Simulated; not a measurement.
# CdCl2 (R-3m, No. 166): properties by level of theory

```
level (code)         equilibrium lattice constant a (Å)  lattice parameter c (Å)  enthalpy of formation (eV/atom)
-------------------  ----------------------------------  -----------------------  -------------------------------
PBE                                      3.907                   20.071                              ___
PBE-D3(BJ)                                 ___                      ___                           -1.211
PBE-D4                                     ___                   17.608                           -1.227
```

Problem. Complete the blanks.

Solution. 
- PBE, enthalpy of formation (eV/atom): -1.143
- PBE-D3(BJ), equilibrium lattice constant a (Å): 3.856
- PBE-D3(BJ), lattice parameter c (Å): 17.586
- PBE-D4, equilibrium lattice constant a (Å): 3.859

The program's density-functional and Hartree–Fock values are scalar-relativistic unless marked +SOC, with PAW data made under PBE.
